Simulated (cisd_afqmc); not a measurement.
Input (AFQMC/CISD/cc-pV(D+d)Z; cisd_afqmc is a phaseless AFQMC code with CISD trial states that reads the integrals written by the unnamed code): A basis named .json is the Basis Set Exchange file of that set.

Unnamed-code input:
```python
import cisd_afqmc

open("ham.yaml", "w").write("""\
crystal:
  periodic: [false, false, false]
  atoms:
    - {symbol: S, position_ang: [0.06145556, -0.05349603, 0.06360422]}
    - {symbol: H, position_ang: [-0.49173602, -0.31658912, -1.13497508]}
    - {symbol: H, position_ang: [-0.49155287, 1.17252555, 0.11730748]}
basis:
  gaussian:
    orbitals: cc-pV_D+d_Z.json
magnetization: {spin_polarized: false}
correlation: {method: ccsd, electrons: outside_noble_gas, hamiltonian_folder: ham}
""")
rep = cisd_afqmc.dft("ham.yaml")
e_ccsd = rep["correlation"]["coupled_cluster"]["energy"]["hartree"]
out = cisd_afqmc.run("ham", e_ccsd, trial="CISD", walkers=2000, populations=1, threads=12, dt=0.005, steps=40, early=24, settle=10, least=100,
    cut=5e-5, rank_cut=2e-4, target=0.0004, seconds=1000, seed=4, memory=62639, gpu=True)
```

Output:

```
orbitals 28, occupied [4], factors 160 of 318, rank of the doubles 49 of 96
E(HF) = -398.698634
E(CCSD) on the cut factors = -398.868299, shift to the whole factors -0.000008
Energy of the trial state on the determinant = -398.868257
  tau behind 7.2 of longer steps, mean of the populations' last blocks
   2.0  -398.87319
   4.0  -398.87271
   6.0  -398.87265
   8.0  -398.87258
  10.0  -398.87286
  12.0  -398.87258
  14.0  -398.87254
  16.0  -398.87241
  18.0  -398.87266
  20.0  -398.87265
  22.0  -398.87250
blocks 100 (0 outliers left out), error by blocks joined: 1: 0.00003, 2: 0.00004, 4: 0.00005, 8: 0.00005
E(AFQMC/CISD) = -398.87261 +/- 0.00005
```
